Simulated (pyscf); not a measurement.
PySCF, gas phase, ωB97X-D3(BJ)/def2-SVP geometries.

### Question
Estimate the classical barrier height and the reaction energy of H₂N–Hf(Cl)(Cl)–NH–SiH₂–OH (SMILES [NH2][Hf]([Cl])([Cl])[NH][SiH2]O) + H₂ (SMILES [H][H]) -> H₂N–Hf(NH₂)(Cl)–Cl (SMILES [NH2][Hf]([NH2])([Cl])[Cl]) + HO–SiH₃ (SMILES O[SiH3]) at ωB97M-D3(BJ)/def2-TZVP. The step runs on the singlet surface, breaks N–Si, H–H and forms H–N, H–Si; take the separated reactants as zero.

### Answer
ΔE‡ = 2.53 eV, ΔE = +0.90 eV. Zero-point energy shifts the barrier by +0.12 eV. It is a four-centre exchange, with an imaginary mode of 1581i cm⁻¹. On the reactant side the descent ends in an adduct with a Hf–Si contact, 0.28 eV over the separated species and 2.31 eV under the saddle at ωB97X-D3(BJ)/def2-TZVP. On the product side the descent ends in an adduct with a H–Hf contact (not fully relaxed), 0.32 eV under the separated species and 1.75 eV under the saddle at ωB97X-D3(BJ)/def2-TZVP. At the saddle there is also a short H–Si contact that neither side keeps. H₂N–Hf(Cl)(Cl)–NH–SiH₂–OH is closed into a four-membered Hf–N–Si–O ring by a dative Hf–O contact, which also holds Si close to Hf. One saddle was located; it need not be the lowest between these sides. Elements past Kr carry the def2 core potentials, without spin-orbit coupling.
